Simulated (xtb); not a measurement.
C2H5S (SMILES C[CH]S), doublet, at a GFN2-xTB geometry. Base run: GFN1-xTB in xtb.

Geometry (Å):
```xyz
8

C      1.5330     0.7145    -0.0798
C      0.0610     0.7038    -0.2271
S     -0.8052    -0.7367     0.1835
H     -2.0285    -0.2494    -0.0324
H     -0.4120     1.3617    -0.9346
H      1.8794     1.7277     0.1270
H      1.8370     0.0609     0.7357
H      2.0431     0.3763    -0.9901
```
Charge 0, spin multiplicity 2.
All else is at xtb's defaults.
Base energy -10.54789 Eh.

The base run was repeated with changes; each row names its change, and settings that it needs were set with it.

| change | ΔE vs base (eV) | SCF cycles | dipole (D) |
|---|---|---|---|
| base | 0.00 | 9 | 0.92 |
| charge = -1; multiplicity = 1 | -4.49 | 9 | - |
| charge = 2; multiplicity = 2 | 35.74 | 17 | - |
| charge = 0; multiplicity = 6 | 16.79 | 22 | 1.95 |
| charge = 1; multiplicity = 1 | 12.56 | 11 | - |
| charge = 0; multiplicity = 4 | 7.34 | 13 | 1.58 |
| charge = 1; multiplicity = 3 | 15.84 | 15 | - |

All states are at the same geometry, so the differences are vertical. In GFN-xTB differences between charges lack an empirical shift and aren't ionisation energies, and spin states lack spin polarisation.
